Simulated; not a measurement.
Zinc-blende AlSb, treated with G0W0@PBE (plane waves, hard PAW, contour deformation).

The cell has the measured lattice parameters. Conventional cell: a = 6.1355 Å, b = 6.1355 Å, c = 6.1355 Å, α = 90.00°, β = 90.00°, γ = 90.00°.

The quasiparticle gap at Γ at a fixed k mesh 2×2×2:

```tsv
response cutoff	value (eV)
250 eV, 952 empty bands	2.350
300 eV, 1252 empty bands	2.351
400 eV, 1927 empty bands	2.355
500 eV, 2693 empty bands	2.357
```

Q: Taking the value to converge with the response cutoff E as E^(−3/2), extrapolate from the last two rows.

A: With y = y∞ + c/w and weights w = 8000 and 11180 for the last two rows, y∞ = (w2 y2 − w1 y1)/(w2 − w1) = (11180 × 2.357 − 8000 × 2.355)/3180 = 2.362 eV, which lies 0.005 beyond the last row. Successive pairs of rows give 2.354, 2.362, 2.362. The limit also hangs on the law assumed, so its last digits aren't firm.

The other settings are not extrapolated, so this is the limit in one setting alone. The 2×2×2 mesh is coarse for GW, and its error can be far larger than the changes in the table.

At the last cutoff the smallest gap on this mesh is 1.57 eV, with an edge away from Γ.

Spin–orbit coupling is not included; it would raise the valence-band top at Γ and so lower the gap, by about a third of the spin–orbit splitting there.

The program is a first-principles code.
